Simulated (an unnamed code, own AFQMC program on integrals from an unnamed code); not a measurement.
**Breaking Al3–F4 in CH5AlFN, singlet**

```xyz
9

C    -0.2414    0.6727   -1.0650
N    -0.4855   -0.2859   -0.0102
Al    0.5482   -0.7388    1.3484
F     2.0282    0.0197    1.4793
H    -0.9864    1.4895   -1.0789
H     0.7453    1.1408   -0.9288
H    -0.2429    0.2103   -2.0693
H    -1.3900   -0.7393   -0.1031
H     0.1130   -1.8154    2.4104
```

Products: CH5AlN (doublet; CH3–NH–AlH) and F (doublet), each relaxed with PBE0/def2-SVP like the molecule; electronic energies without zero-point terms. Determinants: RHF, UHF and UHF in that order.

Basis def2-TZVP. Only valence electrons are correlated. Integrals, coupled cluster, full CI and functionals: unnamed code; the random walks run on the same integrals in our own AFQMC program. ph-AFQMC/CISD is guided by a CISD state made of CCSD amplitudes; releasing the constraint for a short imaginary time cuts its bias at the price of noise, slowly where states lie close. Error bars are statistical, one sigma. The errors of all members are added in quadrature.

No full CI on the walks' own integrals is used here. The released AFQMC energy serves as the reference, which it does only where one determinant dominates, the energy is flat over the last release times and near the phaseless one (40 meV or 2 meV an electron, half that with transition metals). On small molecules, where full CI could be run and the noise was under 10 meV, such values lay within 10 meV of it in 19 cases of 20, a flattering rate, since the rule was set on those same cases; what remains of the bias isn't in the error bar. Each member takes its own surest rung, up to full CI.

The best estimate is CCSD(T) at the basis-set limit (CBS: def2-TZVPP and def2-QZVPP, with their diffuse functions for anions and beside diffuse sets, CCSD(T) itself extrapolated) plus the step from CCSD(T) to AFQMC with the constraint released in def2-TZVP. Rows without CBS are in def2-TZVP; B2PLYP and the wave-function rows carry a basis error of their own. Core correlation and relativity beyond core potentials are missing, and ± holds the sampling alone.

Cautions: CH₅AlFN (singlet): the released value is read at 0.60 1/Eh with a noise of 12 meV, more than in the cases checked (meV from the phaseless value at times in 1/Eh: 0 ± 7 at 0.20, -9 ± 9 at 0.40, -12 ± 12 at 0.60); CH₅AlN (doublet): the released value is read at 1.00 1/Eh (meV from the phaseless value at times in 1/Eh: -8 ± 5 at 0.24, -14 ± 7 at 0.50, -2 ± 6 at 1.00).

| level | bond energy (kcal/mol) |
| --- | --- |
| r2SCAN | 156.8 |
| B2PLYP | 159.2 |
| B3LYP | 157.0 |

Q: From these cheaper values, estimate the bond energy at the level of the best estimate.

A: 163.1 ± 0.3 kcal/mol (best estimate, highest rung released AFQMC).

| level | bond energy (kcal/mol) | error against the best estimate (kcal/mol) |
| --- | --- | --- |
| HF | 121.2 | -41.9 ± 0.3 |
| MP2 | 165.3 | 2.2 ± 0.3 |
| CCSD | 155.8 | -7.3 ± 0.3 |
| CCSD(T) | 157.7 | -5.3 ± 0.3 |
| ph-AFQMC/CISD | 157.6 ± 0.2 | -5.4 ± 0.4 |
| released AFQMC | 157.7 ± 0.3 | -5.3 |
| HF/CBS | 122.1 | -41.0 ± 0.3 |
| MP2/CBS | 170.5 | 7.5 ± 0.3 |
| CCSD(T)/CBS | 163.0 | -0.1 ± 0.3 |
| PBE | 158.3 | -4.8 ± 0.3 |
| PBE0 | 154.0 | -9.0 ± 0.3 |
| wB97M-V | 161.9 | -1.1 ± 0.3 |

Correlation beyond CCSD(T) changes it by less than twice the noise. Going to the basis-set limit adds 5.3 kcal/mol at CCSD(T). The perturbative (T) step is worth +1.9 kcal/mol. The functionals spread over 7.9 kcal/mol; wB97M-V comes nearest and PBE0 is 9.0 kcal/mol too low.

Best estimates are given only where the step beyond CCSD(T) is under 0.3 eV and no member's determinant is very poor (T1 over 0.05, or 0.07 for open shells, ⟨S²⟩ too high by 0.3, two states mixed), so the hardest cases are missing from such tables.

The functionals ran in a triple-zeta set and keep a basis error of their own, a few kJ/mol for each bond in atomization energies and more for double hybrids, so close places among them and the extrapolated levels can swap.

Each member of a difference takes its own highest rung, so a best estimate needn't equal the limit plus the step of one row. Released energies are given only where the last usable release times agree within the noise; a slower fall can still hide under it.

Time and hardware: timed runs behind this (inputs of 8 to 9 atoms), on AMD EPYC 7R13 (Zen 3). For example: PBE/def2-TZVP in the unnamed code (2 runs), 3.8 to 6.5 s each on one thread; B3LYP/def2-TZVP in the unnamed code (2 runs), 4.8 to 7.5 s each on one thread; r2SCAN/def2-TZVP in the unnamed code (2 runs), 8 to 11 s each on one thread; B2PLYP/def2-TZVP in the unnamed code (2 runs), 9.5 s each on one thread; wB97M-V/def2-TZVP in the unnamed code (2 runs), 15 to 21 s each on one thread. The hosts were shared, so the times are rough. The unnamed code was a development build.
